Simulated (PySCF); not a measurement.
Compound: C₆H₂.
InChI=1S/C6H2/c1-3-5-6-4-2/h1-2H

The calculation used PySCF, PBE0/6-31G* geometry optimisation, gas phase.

Masses are those of the commonest isotopes; rigid-rotor values at the optimised geometry. 

Question: What are the moment of inertia and the rotational constant?

Answer: I = 381.874 u·Å², B = 505379 MHz·u·Å²/I = 1323 MHz (0.0441 cm⁻¹, or 0.064 K as hB/k).

Question: List the first levels of a rigid rotor in a Σ state.

Answer: E(J) = BJ(J+1): J = 1: 0.088, J = 2: 0.265, J = 3: 0.530, J = 4: 0.883, J = 5: 1.324, J = 6: 1.854 cm⁻¹.

Question: Has it a pure rotational spectrum?

Answer: Not by electric dipole: D∞h allows no dipole (computed 0.00 D). Rotational Raman lines (ΔJ = 2) lie at B(4J + 6), spaced by 4B = 0.177 cm⁻¹, with nuclear-spin weights that differ between even and odd J.

Not checked by PBE0/6-31G* frequencies. These are rigid-rotor constants of the computed structure; measured ground-state constants (B0) also hold zero-point vibration.

Time and hardware: the PBE0/6-31G* geometry optimisation behind this (8 atoms in its input) took 8.7 s of wall time on one thread of Arm Neoverse N1, with a peak memory of 0.41 GiB. The host was shared with other jobs.
